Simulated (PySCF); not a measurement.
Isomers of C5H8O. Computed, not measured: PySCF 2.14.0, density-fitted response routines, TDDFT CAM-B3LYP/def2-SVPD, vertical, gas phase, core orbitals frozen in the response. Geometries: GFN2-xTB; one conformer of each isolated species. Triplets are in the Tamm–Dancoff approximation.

A. `C/C=C/C(C)=O`
B. `C=C/C=C\CO`
C. `[C@@H]1(C)CCC1=O`
D. `CO[C@@H]1[C@@H]2C[C@@H]21`

Lowest singlet levels (six at most, fewer where fewer were computed) with oscillator strengths:

1. 170 nm (f 0.015); 164 nm (f 0.005); 158 nm (f 0.035); 157 nm (f 0.043); 153 nm (f 0.002); 151 nm (f 0.014); T1 7.08 eV
2. 221 nm (f 0.639); 188 nm (f 0.003); 187 nm (f 0.029); 180 nm (f 0.021); 178 nm (f 0.019); 169 nm (f 0.012); T1 3.11 eV
3. 314 nm (f 0.000); 211 nm (f 0.376); 173 nm (f 0.027); 169 nm (f 0.000); 166 nm (f 0.001); 166 nm (f 0.007); T1 3.48 eV
4. 293 nm (f 0.000); 176 nm (f 0.028); 166 nm (f 0.003); 159 nm (f 0.015); 159 nm (f 0.004); 158 nm (f 0.015); T1 3.69 eV

**Question.** Which spectrum belongs to which structure?

**Answer.** 1 = D, 2 = B, 3 = A, 4 = C.
- A: S1 at 3.95 eV, HOMO→LUMO (94%); Löwdin shares by element: HOMO oxygen 63%, carbon 31% or more; LUMO carbon 62% or more, oxygen 18% (atoms not listed hold the other 20%); HOMO -8.68 and LUMO -0.31 eV.
- B: S1 at 5.61 eV, HOMO→LUMO (97%); Löwdin shares by element: HOMO carbon 81% or more (atoms not listed hold the other 19%); LUMO carbon 77% or more (atoms not listed hold the other 23%); HOMO -7.97 and LUMO 0.04 eV.
- C: S1 at 4.23 eV, HOMO→LUMO (91%); Löwdin shares by element: HOMO oxygen 50%, carbon 41% or more; LUMO carbon 48% or more, oxygen 26% (atoms not listed hold the other 25%); HOMO -8.55 and LUMO 0.41 eV.
- D: S1 at 7.31 eV, HOMO→LUMO (86%); Löwdin shares by element: HOMO carbon 44% or more, oxygen 34% (atoms not listed hold the other 21%); LUMO carbon 32% or more, hydrogen 16% or more (atoms not listed hold the other 52%); HOMO -8.75 and LUMO 1.50 eV.

Time and hardware: 4 timed runs behind this (TDDFT CAM-B3LYP/def2-SVPD; inputs of 14 atoms) needed 29 to 44 s of wall time each, on one thread (processor not recorded).
